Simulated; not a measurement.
How the band gap of spinel ZnGa₂O₄ moves with the method

No measured gap is given here.

```tsv
level (code)	value (eV)	cell (Å³/atom)
LDA+SOC	2.53 (indirect)	10.34
BLYP	2.72 (indirect)	10.34
PBEsol+SOC	2.51 (indirect)	10.34
PBEsol-D3(BJ)	2.61 (indirect)	10.20
rVV10	2.10 (indirect)	10.88
r²SCAN+SOC	3.21 (indirect)	10.34
r²SCAN-D4	3.30 (indirect)	10.23
B3LYP (VWN-RPA form)	4.70 (indirect)	10.34
dielectric-dependent PBE hybrid	4.97 (indirect)	10.34
HSE06+SOC	4.37 (indirect)	10.34
Hartree–Fock	13.44 (indirect)	10.34
```

Computed values are for a static lattice. Levels without +SOC have no spin–orbit coupling; where heavier elements are present it shifts gaps, mostly down, and can invert bands.  Values are at the measured cell (atoms relaxed with PBEsol); PBEsol-D3(BJ) at the level's own relaxed cell; rVV10 at the level's own relaxed cell; r²SCAN-D4 at the level's own relaxed cell; dielectric-dependent PBE hybrid, HSE06+SOC and Hartree–Fock at the same measured cell, not relaxed at these levels. Cutoffs and k meshes differ between the levels. The program's density-functional and Hartree–Fock values are scalar-relativistic unless marked +SOC, with PAW data made under PBE.

The program is a first-principles code.
